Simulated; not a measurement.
Job for the program: U-B3LYP/def2-TZVPP on C4H4S (SMILES c1ccsc1), 2S+1 = 3, a spin state set in the input, which need not be the lowest.

Input:
```yaml
crystal:
  periodic: [false, false, false]
  atoms:
    - {symbol: C, position_ang: [0.41566334, -1.30810446, 0.59702912]}
    - {symbol: C, position_ang: [-0.90369258, -1.10625505, 0.44709791]}
    - {symbol: C, position_ang: [-1.22167958, 0.16296203, -0.20818450]}
    - {symbol: S, position_ang: [0.22222339, 1.17469358, -0.37404178]}
    - {symbol: C, position_ang: [1.22982011, -0.21209503, 0.07040320]}
    - {symbol: H, position_ang: [0.86190036, -2.18697410, 1.04050236]}
    - {symbol: H, position_ang: [-1.67540388, -1.79878973, 0.75216386]}
    - {symbol: H, position_ang: [-2.06746543, 0.31261399, -0.86578140]}
    - {symbol: H, position_ang: [2.20472705, -0.34099244, -0.38029072]}
basis:
  gaussian:
    orbitals: def2-TZVPP
hamiltonian:
  xc: {name: B3LYP}
magnetization: {spin_polarized: true, initial_magnetization: 2}
```

Output:

```
WARN dft: RAYON_NUM_THREADS=6 ignored (pool sized by the plan → 6); use --threads N
Functional definition: B3LYP
integrals: 0.14 GiB planned
1252 factors; their error is unknown
mean field: 1.74 GiB planned
mean field evaluation 1: about -15036.7403 eV, gradient 4.6e1 eV
mean field evaluation 2: about -15020.2321 eV, gradient 7.2e1 eV
mean field evaluation 4: about -15047.3703 eV, gradient 2.8e0 eV
mean field evaluation 8: about -15047.4143 eV, gradient 1.4e-1 eV
mean field evaluation 16: about -15047.4135 eV, gradient 6.5e-4 eV
mean field -15047.41351699 eV, -552.9822472462 hartree, gradient 2.6e-5 eV, S^2 2.008029; 0 other end points of the search recorded, 0 dependent functions left out
reference -15047.41376140 eV, -552.9822562282 hartree; 23, 21 occupied and 199, 201 virtual orbitals, 1252 factors
Total energy: -15047.41376140 eV, -552.9822562282 hartree
```

Self-consistency was reached.

Cost: around 15 core-seconds (rough).
